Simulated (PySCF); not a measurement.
A molecule has these computed properties:

```
Quantity                                                                                            Result
----------------------------------------------------------------------------------------------  ----------
dipole moment (M06-2X/def2-TZVP, PySCF; gas phase, geometry PBE0-D3(BJ)/def2-SVP)                   0.00 D
highest occupied level (PBE/def2-TZVP, PySCF; gas phase, geometry PBE0-D3(BJ)/def2-SVP)           -7.23 eV
mean static polarisability (M06-2X/def2-TZVP, PySCF; gas phase, geometry PBE0-D3(BJ)/def2-SVP)  46.5 bohr³
orbital gap (M06-2X/def2-TZVP, PySCF; gas phase, geometry PBE0-D3(BJ)/def2-SVP)                   11.78 eV
dipole moment (PBE/def2-TZVP, PySCF; gas phase, geometry PBE0-D3(BJ)/def2-SVP)                      0.00 D
mean static polarisability (PBE/def2-TZVP, PySCF; gas phase, geometry PBE0-D3(BJ)/def2-SVP)     48.4 bohr³
orbital gap (PBE/def2-TZVP, PySCF; gas phase, geometry PBE0-D3(BJ)/def2-SVP)                       7.78 eV
highest occupied level (M06-2X/def2-TZVP, PySCF; gas phase, geometry PBE0-D3(BJ)/def2-SVP)        -9.80 eV
```

### Question
To which candidate do these values belong?
A. CH9FN2Si2 (SMILES N[SiH2]N[SiH2]CF)
B. C4H8 (SMILES C1CCC1)
C. C3H7BO2 (SMILES CB1OCCO1)
D. C3H8O2Si (SMILES OC[SiH]1COC1)

### Answer
B, C4H8 (SMILES C1CCC1). The others differ: C3H8O2Si (SMILES OC[SiH]1COC1) has orbital gap 4.81 eV (PBE/def2-TZVP, PySCF; gas phase, geometry r2SCAN-D4/def2-SVP) and highest occupied level -5.56 eV (PBE/def2-TZVP, PySCF; gas phase, geometry r2SCAN-D4/def2-SVP); CH9FN2Si2 (SMILES N[SiH2]N[SiH2]CF) has orbital gap 5.34 eV (PBE/def2-TZVP, PySCF; gas phase, geometry B3LYP-D3(BJ)/def2-SVP) and highest occupied level -6.02 eV (PBE/def2-TZVP, PySCF; gas phase, geometry B3LYP-D3(BJ)/def2-SVP); C3H7BO2 (SMILES CB1OCCO1) has dipole moment 1.52 D (PBE/def2-TZVP, PySCF) and orbital gap 6.43 eV (PBE/def2-TZVP, PySCF).
